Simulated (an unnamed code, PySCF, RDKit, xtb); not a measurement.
# C3O2: a search for the lowest isomer

Given the formula C3O2 and nothing else, which arrangement of the atoms is the most stable in the gas at 298.15 K, and what are its properties?

The funnel: GFN2-xTB relaxations, single points with a density functional, relaxations at PBE0-D3(BJ)/pcseg-1, harmonic vibrations, and a last energy at a higher level. All values are calculated.

3 further runs of the same task are left out: 3 set aside as unsound or not needed.

## Step 1: Candidates

All bonding patterns within simple valence rules are listed by program: one Lewis structure each, at most two rings and one unusual centre or charged pair. O–O, O–halogen and N–halogen bonds and N–N–N chains are not drawn. That gives 8 candidates.

```
label       SMILES     spin
 c029  O=C=C1[C]O1  triplet
 c075  [C]=C1OC1=O  singlet
 c129    O=C=C=C=O  singlet
 c158  O=C=C1[C]O1  singlet
 c701  O=C1[C]C1=O  singlet
 c774  O=C1[C]C1=O  triplet
 c852  [C]=C1OC1=O  triplet
 c884   O=c1c2c1O2  singlet
```

Candidates are built by distance geometry, with a force field where one applies, in up to four conformers (letters a to d). 11 starts with atoms placed at random are added, to find patterns that the rules miss.

## Step 2: Cheap relaxation of all starts

All 19 starts are relaxed the same way. One of them, c029a (enumerated, embedded by distance geometry and MMFF94), in full:

start.xyz reads:

```xyz
5
c029a
C     -0.161257    -2.840825    -0.176355
C      0.561149    -2.346554    -1.104862
C      1.935825    -1.966931    -0.888855
O     -0.868831    -3.279313     0.663490
O      1.054052    -1.038319    -0.891474
```

Launch:

```
$ xtb start.xyz --gfn 2 --opt --uhf 2
```

The log of the run (excerpt; [...] marks lines left out):

```text
* xtb version 6.7.1
[...]
          :  # basis functions                  20          :
[...]
          :  # electrons                        24          :
[...]
          :  Hamiltonian                  GFN2-xTB          :
[...]
          :  net charge                          0          :
          :  unpaired electrons                  2          :
[...]
   *** convergence criteria satisfied after 15 iterations ***
[...]
   *** GEOMETRY OPTIMIZATION CONVERGED AFTER 18 ITERATIONS ***
[...]
   *** convergence criteria satisfied after 4 iterations ***
[...]
         ::                     SUMMARY                     ::
         :::::::::::::::::::::::::::::::::::::::::::::::::::::
         :: total energy             -14.267757592548 Eh    ::
         :: gradient norm              0.000742325721 Eh/a0 ::
         :: HOMO-LUMO gap              0.209896257287 eV    ::
         ::.................................................::
         :: SCC energy               -14.412509974846 Eh    ::
         :: -> isotropic ES            0.012656714452 Eh    ::
         :: -> anisotropic ES          0.003095651019 Eh    ::
         :: -> anisotropic XC         -0.000051726744 Eh    ::
         :: -> dispersion             -0.002318529542 Eh    ::
         :: repulsion energy           0.144752382298 Eh    ::
         :: add. restraining           0.000000000000 Eh    ::
         :: total charge               0.000000000000 e     ::
         :::::::::::::::::::::::::::::::::::::::::::::::::::::
[...]
        13        0.9830           -0.3395898              -9.2407 (HOMO)
        14        0.0170           -0.3318763              -9.0308 (LUMO)
[...]
     #   Z          covCN         q      C6AA      α(0)
     1   6 C        1.836     0.213    26.140     8.260
     2   6 C        2.815     0.186    24.018     8.030
     3   6 C        1.824    -0.111    34.259     9.457
     4   8 O        0.856    -0.144    17.177     5.557
     5   8 O        1.699    -0.144    16.485     5.482
[...]
     #   Z sym  total        # sym  WBO       # sym  WBO       # sym  WBO
 ---------------------------------------------------------------------------
     1   6 C    3.800 --     4 O    2.063     2 C    1.423     3 C    0.258
     2   6 C    3.769 --     1 C    1.423     5 O    1.223     3 C    0.986
                             4 O    0.138
     3   6 C    2.355 --     2 C    0.986     5 O    0.967     1 C    0.258
                             4 O    0.145
     4   8 O    2.413 --     1 C    2.063     3 C    0.145     2 C    0.138
     5   8 O    2.313 --     2 C    1.223     3 C    0.967
 ---------------------------------------------------------------------------
[...]
molecular dipole:
                 x           y           z       tot (Debye)
 q only:       -0.304      -0.217       0.184
   full:       -0.786       0.034       0.228       2.083
molecular quadrupole (traceless):
[...]
          | TOTAL ENERGY              -14.267757592548 Eh   |
          | GRADIENT NORM               0.000742325721 Eh/α |
          | HOMO-LUMO GAP               0.209896257287 eV   |
           -------------------------------------------------
[...]
```

## Step 3: What the search left

19 of the 19 relaxations converged; 8 ended on a minimum already found. 11 distinct structures remain:

```
label             start               SMILES after     spin  energy (kcal/mol)           note
c129a             drawn                  O=C=C=C=O  singlet                0.0               
c158a  drawn and random                O=C=C1[C]O1  singlet               90.2               
 c742            random         [C][C].[O][C][O] ‡  singlet               91.5     fell apart
 c025            random         [C][C].[O][C][O] ‡  singlet               91.6     fell apart
 c725  random and drawn        [C][C]1[O][C]1[O] ‡  singlet               93.1               
c774a             drawn                O=C1[C]C1=O  triplet              111.0               
 c661            random        [C]1[C][O][C][O]1 ‡  singlet              132.2               
c852a             drawn        [C][C][C]([O])[O] ‡  triplet              145.6  bonds changed
 c393            random    [C-]1=[O+]C12[C-]=[O+]2  singlet              147.6               
c029a             drawn                O=C=C1[C]O1  triplet              148.2               
 c435            random  [C]12[O]3[C]4[O]1[C]243 ‡  singlet              180.4
```

‡ marks the bonded skeleton alone, with all bonds drawn single: no Lewis structure was assigned that passes a check against the bond lengths.

GFN2-xTB has no spin polarisation, so it can't rank spin states and is rough for open shells.

## Step 4: Single points on the low minima

A choice of the minima (the low ones first, few conformers of a pattern, up to a cap) and the lowest that fell apart get a single point at r2SCAN-D4/def2-SVP on the tight-binding geometry, and one at HF/STO-3G for comparison. The lowest singlets are also tried as triplets at the same geometry (label ending in t). The first, c129a:

input.yaml reads:

```yaml
crystal:
  periodic: [false, false, false]
  atoms:
    - {symbol: C, position_ang: [-0.090855, -1.754378, 0.501019]}
    - {symbol: C, position_ang: [0.511548, -2.289618, -0.479286]}
    - {symbol: C, position_ang: [1.105801, -2.819364, -1.467493]}
    - {symbol: O, position_ang: [-0.634590, -1.271640, 1.399268]}
    - {symbol: O, position_ang: [1.651946, -3.301812, -2.364296]}
basis:
  gaussian:
    orbitals: def2-SVP
hamiltonian:
  xc: r2scan
  dispersion: d4
scf:
  lower_state_search: "off"
```

Launch:

```
$ dft run input.yaml --threads 1 --pin off --max-ram 2610MiB --events-out events.jsonl --progress --plain --runs-dir runs
```

The log of the run (excerpt; [...] marks lines left out):

```text
Warning: RAYON_NUM_THREADS=1 ignored (pool sized by the plan → 1); use --threads N
Functional definition: r2SCAN
  name "r2SCAN"
[...]
760 factors; their error is unknown
[...]
mean field -7194.50901892 eV, -264.3933298318 hartree, gradient 1.8e-6 eV, S^2 0.000000; 0 other end points of the search recorded, 0 dependent functions left out
reference -7194.50902338 eV, -264.3933299957 hartree; 17, 17 occupied and 53, 53 virtual orbitals, 760 factors
Total energy: -7194.52909086 eV, -264.3940674622 hartree
Checks for a lower state left out: stability, starts, cluster_reference, orbital_swaps, neighbouring_geometries, increment
```

Run time: 3.9 s. Hardware: 1 thread of AMD EPYC (Zen 3), shared host.

Relative energies in kcal/mol, each column from its lowest structure that stays in one piece:

```
 label               SMILES     spin  GFN2-xTB  HF/STO-3G  r2SCAN-D4/def2-SVP
 c129a            O=C=C=C=O  singlet       0.0        0.0                 0.0
c129at            O=C=C=C=O  triplet         –          –                93.7
 c774a          O=C1[C]C1=O  triplet     111.0       59.5                98.9
 c158a          O=C=C1[C]O1  singlet      90.2       72.5               103.7
  c725  [C][C]1[O][C]1[O] ‡  singlet      93.1      109.1               135.2
c158at          O=C=C1[C]O1  triplet         –          –               155.0
  c742   [C][C].[O][C][O] ‡  singlet      91.5      174.2               172.8
 c725t  [C][C]1[O][C]1[O] ‡  triplet         –          –               179.6
```

‡ marks the bonded skeleton alone, with all bonds drawn single: no Lewis structure was assigned that passes a check against the bond lengths.

## Step 5: Refinement at PBE0-D3(BJ)/pcseg-1

3 candidates are relaxed at PBE0-D3(BJ)/pcseg-1 (chosen among the lowest in one piece, with other spins of them). The first, c129a:

Changes to input.yaml since step 4:

```diff
@@ -10,6 +10,9 @@
   gaussian:
-    orbitals: def2-SVP
+    orbitals: pcseg-1.json
+total_charge: 0
+relax:
+  f_tol: 0.003
 hamiltonian:
-  xc: r2scan
-  dispersion: d4
+  xc: {name: PBE0}
+  dispersion: d3bj
 scf:
```

The basis set pcseg-1 is read from a file made from the Basis Set Exchange's data (not shown).

Launch:

```
$ dft run input.yaml --threads 1 --pin off --max-ram 2610MiB --events-out events.jsonl --progress --plain --runs-dir runs
```

The log of the run (excerpt; [...] marks lines left out):

```text
Warning: RAYON_NUM_THREADS=1 ignored (pool sized by the plan → 1); use --threads N
[...]
Functional definition: PBE0
  name "PBE0"
[...]
768 factors; integrals over basis functions are off by at most 2.0e-4 eV
[...]
mean field -7194.03212906 eV, -264.3758044527 hartree, gradient 9.0e-6 eV, S^2 0.000000; 0 other end points of the search recorded, 0 dependent functions left out
[...]
reference -7194.03214454 eV, -264.3758050217 hartree; 17, 17 occupied and 53, 53 virtual orbitals, 768 factors
relax step   1: F+E_penalty+E_count = -7194.10162503 eV  Δ(F+E_penalty+E_count) = +0.000e0 eV  max|allowed force component| = 4.789e-1 eV/Å  Δτ_max = 0.0000 Å  (14 SCF iters, accepted)
[...]
relax step   3: F+E_penalty+E_count = -7194.10914829 eV  Δ(F+E_penalty+E_count) = -4.600e-5 eV  max|allowed force component| = 1.958e-2 eV/Å  Δτ_max = 0.0008 Å  (14 SCF iters, accepted)
[...]
relax step   4: F+E_penalty+E_count = -7194.10921715 eV  Δ(F+E_penalty+E_count) = -6.886e-5 eV  max|allowed force component| = 5.393e-4 eV/Å  Δτ_max = 0.0045 Å  (13 SCF iters, accepted)
Total energy: -7194.10923265 eV, -264.3786379573 hartree
Atom 0 at    -0.092932    -1.752889     0.508171 Å, force     0.000539     0.000156    -0.000011 eV/Å
Atom 1 at     0.509239    -2.287724    -0.481678 Å, force    -0.000486    -0.000019    -0.000276 eV/Å
Atom 2 at     1.110528    -2.821942    -1.472396 Å, force     0.000052     0.000307     0.000105 eV/Å
Atom 3 at    -0.640557    -1.266375     1.408654 Å, force    -0.000112    -0.000243     0.000009 eV/Å
Atom 4 at     1.657572    -3.307882    -2.373540 Å, force     0.000007    -0.000201     0.000173 eV/Å
Dipole moment:    -0.000102     0.000023    -0.000074 e Å
Checks for a lower state left out: stability, starts, cluster_reference, orbital_swaps, neighbouring_geometries, increment
```

It took 17 s on 1 thread of AMD EPYC (Zen 3), shared host.

Energy change by step (eV): 0.0000, -0.0075, -0.0075, -0.0076.

After the run. Bond lengths: C1–C2 1.276 Å, C2–C3 1.276 Å, C1–O4 1.161 Å, C3–O5 1.161 Å. Angles: C1–C2–C3 179.9°, C2–C1–O4 180.0°, C2–C3–O5 180.0°.

## Step 6: After refinement

```
 label     spin  r2SCAN-D4/def2-SVP (kcal/mol)  PBE0-D3(BJ)/pcseg-1, relaxed (kcal/mol)     time
 c129a  singlet                            0.0                                      0.0     17 s
c129at  triplet                           93.7                                     74.2  7.6 min
 c774a  triplet                           98.9                                     95.5     81 s
```

c129a: Bond lengths: C1–C2 1.276 Å, C2–C3 1.276 Å, C1–O4 1.161 Å, C3–O5 1.161 Å. Angles: C1–C2–C3 179.9°, C2–C1–O4 180.0°, C2–C3–O5 180.0°.

c129at: Bond lengths: C1–C2 1.384 Å, C2–C3 1.276 Å, C1–O4 1.199 Å, C3–O5 1.173 Å. Angles: C1–C2–C3 175.6°, C2–C1–O4 126.2°, C2–C3–O5 177.2°.

c774a: Bond lengths: C1–C2 1.435 Å, C1–C3 1.570 Å, C2–C3 1.435 Å, C1–O4 1.189 Å, C3–O5 1.189 Å. Angles: C1–C2–C3 66.3°, C2–C1–C3 56.8°, C2–C1–O4 154.4°, C3–C1–O4 148.8°, C1–C3–C2 56.8°, C1–C3–O5 148.8°, C2–C3–O5 154.4°.

## Step 7: Harmonic analysis of the finalists

The lowest few in one piece go on as finalists. Harmonic vibrations at PBE0-D3(BJ)/pcseg-1 test each finalist and give the zero-point energy and the thermal terms. The first, c129a:

input.yaml reads:

```yaml
crystal:
  periodic: [false, false, false]
  atoms:
    - {symbol: C, position_ang: [0.000000, 0.000000, -1.276111]}
    - {symbol: C, position_ang: [0.000000, 0.000000, 0.000000]}
    - {symbol: C, position_ang: [0.000000, 0.000000, 1.276111]}
    - {symbol: O, position_ang: [0.000000, 0.000000, -2.436911]}
    - {symbol: O, position_ang: [0.000000, 0.000000, 2.436911]}
basis:
  gaussian: {orbitals: pcseg-1.json}
hamiltonian: {xc: {name: PBE0}, dispersion: d3bj}
scf: {lower_state_search: "off"}
phonons: {}
```

The basis set pcseg-1 is read from a file made from the Basis Set Exchange's data (not shown).

Launch:

```
$ dft run input.yaml --threads 1 --pin off --max-ram 2610MiB --events-out events.jsonl --progress --plain --runs-dir runs
```

The log of the run (excerpt; [...] marks lines left out):

```text
Warning: RAYON_NUM_THREADS=1 ignored (pool sized by the plan → 1); use --threads N
Functional definition: PBE0
  name "PBE0"
[...]
768 factors; integrals over basis functions are off by at most 4.0e-4 eV
[...]
mean field -7194.03992507 eV, -264.3760909508 hartree, gradient 6.7e-6 eV, S^2 0.000000; 0 other end points of the search recorded, 0 dependent functions left out
[...]
reference -7194.03994056 eV, -264.3760915203 hartree; 17, 17 occupied and 53, 53 virtual orbitals, 768 factors
[...]
768 factors; integrals over basis functions are off by at most 4.0e-4 eV
mean field -7194.03989048 eV, -264.3760896798 hartree, gradient 1.4e-6 eV, S^2 0.000000; 0 other end points of the search recorded, 0 dependent functions left out
[...]
reference -7194.03990598 eV, -264.3760902493 hartree; 17, 17 occupied and 53, 53 virtual orbitals, 768 factors
[...]
768 factors; integrals over basis functions are off by at most 4.0e-4 eV
[...]
reference -7194.03962508 eV, -264.3760799264 hartree; 17, 17 occupied and 53, 53 virtual orbitals, 768 factors
Total energy: -7194.10923251 eV, -264.3786379525 hartree
Atom 0 at     0.000000     0.000000    -1.276111 Å, force    -0.000000    -0.000000     0.000190 eV/Å
Atom 1 at     0.000000     0.000000     0.000000 Å, force    -0.000000    -0.000000    -0.000000 eV/Å
Atom 2 at     0.000000     0.000000     1.276111 Å, force    -0.000000     0.000000    -0.000190 eV/Å
Atom 3 at     0.000000     0.000000    -2.436911 Å, force     0.000000     0.000000     0.000036 eV/Å
Atom 4 at     0.000000     0.000000     2.436911 Å, force     0.000000     0.000000    -0.000036 eV/Å
Dipole moment:    -0.000000    -0.000000    -0.000000 e Å
Vibrations: 95.64 95.64 586.84 586.84 590.56 590.56 798.25 1675.86 2307.12 2432.17 cm⁻¹, zero-point energy 0.605011 eV
Checks for a lower state left out: stability, starts, cluster_reference, orbital_swaps, neighbouring_geometries, increment
```

It took 64 s on 1 thread of AMD EPYC (Zen 3), shared host.

## Step 8: Thermal terms of the finalists

At 298.15 K and 1 atm, ideal gas, rigid rotor and harmonic oscillator:

```
 label       SMILES     spin  point group  lowest mode (cm⁻¹)  zero-point (kcal/mol)  G − E (kcal/mol)
 c129a    O=C=C=C=O  singlet          D∞h                  96                   14.0              -1.7
c129at    O=C=C=C=O  triplet           Cs                  33                   11.4              -7.3
 c774a  O=C1[C]C1=O  triplet          C2v                 244                   11.2              -6.0
```

## Step 9: Energies at the top level

Each finalist gets a single point at CCSD(T)/def2-TZVPP.

c129a, CCSD(T)/def2-TZVPP:

input.yaml reads:

```yaml
crystal:
  periodic: [false, false, false]
  atoms:
    - symbol: C
      position_ang: [0.000000, 0.000000, -1.276111]
    - symbol: C
      position_ang: [0.000000, 0.000000, 0.000000]
    - symbol: C
      position_ang: [0.000000, 0.000000, 1.276111]
    - symbol: O
      position_ang: [0.000000, 0.000000, -2.436911]
    - symbol: O
      position_ang: [0.000000, 0.000000, 2.436911]
basis:
  gaussian: {orbitals: def2-TZVPP}
correlation: {method: ccsd_t, frozen_orbitals: {C: 1, O: 1}}
```

Launch:

```
$ dft run input.yaml --threads 1 --pin off --max-ram 2610MiB --events-out events.jsonl --progress --plain --runs-dir runs
```

The log of the run (excerpt; [...] marks lines left out):

```text
Warning: RAYON_NUM_THREADS=1 ignored (pool sized by the plan → 1); use --threads N
Functional definition: HF
  name "HF"
[...]
1014 factors; integrals over basis functions are off by at most 1.1e-3 eV
[...]
mean field -7167.07104970 eV, -263.3850030613 hartree, gradient 1.5e-6 eV, S^2 0.000000; 0 other end points of the search recorded, 0 dependent functions left out
5 core orbitals not correlated: weight in the atoms' cores, before any rotation towards them, 1.000 or more for the frozen orbitals, at most 0.000 for the correlated occupied ones
reference -7167.07104970 eV, -263.3850030613 hartree; 12, 12 occupied and 138, 138 virtual orbitals, 1014 factors
second order -24.43792854 eV of doubles, -0.00000000 eV of singles
cycle   1  -22.88573984 eV  change     1.6e0 eV  update   1.7e-1
[...]
cycle   9  -23.93358747 eV  change   -3.0e-5 eV  update   2.5e-5
perturbative correction -1.40976198 eV, -0.0518077972 hartree
Total energy: -7192.41439915 eV, -264.3163539753 hartree
```

It took 36 s on 1 thread of AMD EPYC (Zen 3), shared host; peak memory 0.75 GiB.

## Step 10: c129at at CCSD(T)/def2-TZVPP

input.yaml reads:

```yaml
crystal:
  periodic: [false, false, false]
  atoms:
    - {symbol: C, position_ang: [-0.399924, -1.512185, 0.315494]}
    - {symbol: C, position_ang: [0.418681, -2.216675, -0.550707]}
    - {symbol: C, position_ang: [1.121498, -2.828143, -1.422985]}
    - {symbol: O, position_ang: [-0.332033, -1.513940, 1.512117]}
    - {symbol: O, position_ang: [1.735628, -3.365869, -2.264707]}
basis:
  gaussian:
    orbitals: def2-TZVPP
magnetization:
  spin_polarized: true
  initial_magnetization: 2
correlation:
  method: ccsd_t
  frozen_orbitals: {C: 1, O: 1}
scf:
  omitted_lower_state_checks: [cluster_reference]
```

Launch:

```
$ dft run input.yaml --threads 1 --pin off --max-ram 2610MiB --events-out events.jsonl --progress --plain --runs-dir runs
```

The log of the run:

```text
Warning: RAYON_NUM_THREADS=1 ignored (pool sized by the plan → 1); use --threads N
Functional definition: HF
  name "HF"
  exchange = exact_x
  correlation = 0
these checks for a lower state are left out or cut short: cluster_reference
1011 factors; integrals over basis functions are off by at most 1.1e-3 eV
mean field evaluation 1: about -7161.0485 eV, gradient 2.7e1 eV
mean field evaluation 2: about -7161.0564 eV, gradient 2.7e1 eV
mean field evaluation 4: about -7164.4090 eV, gradient 4.3e0 eV
mean field evaluation 8: about -7164.6026 eV, gradient 3.4e-1 eV
mean field evaluation 16: about -7164.6107 eV, gradient 1.5e-6 eV
mean field evaluation 32: about -7164.2879 eV, gradient 2.1e-1 eV
mean field -7164.61074512 eV, -263.2945885357 hartree, gradient 1.5e-6 eV, S^2 2.074428; 4 other end points of the search recorded, 0 dependent functions left out
5 core orbitals not correlated: weight in the atoms' cores, before any rotation towards them, 1.000 or more for the frozen orbitals, at most 0.000 for the correlated occupied ones
reference -7164.61074512 eV, -263.2945885357 hartree; 13, 11 occupied and 137, 139 virtual orbitals, 1011 factors
second order -22.98159659 eV of doubles, -0.00000000 eV of singles
cycle   1  -22.22255801 eV  change    7.6e-1 eV  update   1.5e-1
cycle   2  -22.98747389 eV  change   -7.6e-1 eV  update   5.5e-2
cycle   3  -23.20443785 eV  change   -2.2e-1 eV  update   3.2e-2
cycle   4  -23.20594753 eV  change   -1.5e-3 eV  update   1.1e-2
cycle   5  -23.19903124 eV  change    6.9e-3 eV  update   5.3e-3
cycle   6  -23.20151831 eV  change   -2.5e-3 eV  update   2.1e-3
cycle   7  -23.20228214 eV  change   -7.6e-4 eV  update   1.2e-3
cycle   8  -23.20222699 eV  change    5.5e-5 eV  update   5.2e-4
```

It took 12 min on 1 thread of AMD EPYC (Zen 3), shared host.

Not all finalists finished at this level, so the ranking falls back on PBE0-D3(BJ)/pcseg-1.

## Step 11: Free energies and the winner

Energies in kcal/mol from c129a; G adds the thermal terms to the PBE0-D3(BJ)/pcseg-1 energy. The columns left of the relaxed level are at the tight-binding geometries.

```
 label       SMILES     spin  r2SCAN-D4/def2-SVP  PBE0-D3(BJ)/pcseg-1     G  share at equilibrium     T1
 c129a    O=C=C=C=O  singlet                 0.0                  0.0   0.0               100.0 %  0.021
c129at    O=C=C=C=O  triplet                93.7                 74.2  68.6               < 0.1 %      –
 c774a  O=C1[C]C1=O  triplet                98.9                 95.5  91.2               < 0.1 %      –
```

Lowest found: c129a, `O=C=C=C=O`, a singlet of point group D∞h. Bond lengths: C1–C2 1.276 Å, C2–C3 1.276 Å, C1–O4 1.161 Å, C3–O5 1.161 Å. Angles: C1–C2–C3 180.0°, C2–C1–O4 180.0°, C2–C3–O5 180.0°.

```xyz
5

C     0.0000    0.0000   -1.2761
C     0.0000    0.0000    0.0000
C     0.0000    0.0000    1.2761
O     0.0000    0.0000   -2.4369
O     0.0000    0.0000    2.4369
```

[end of part 1 of 2]
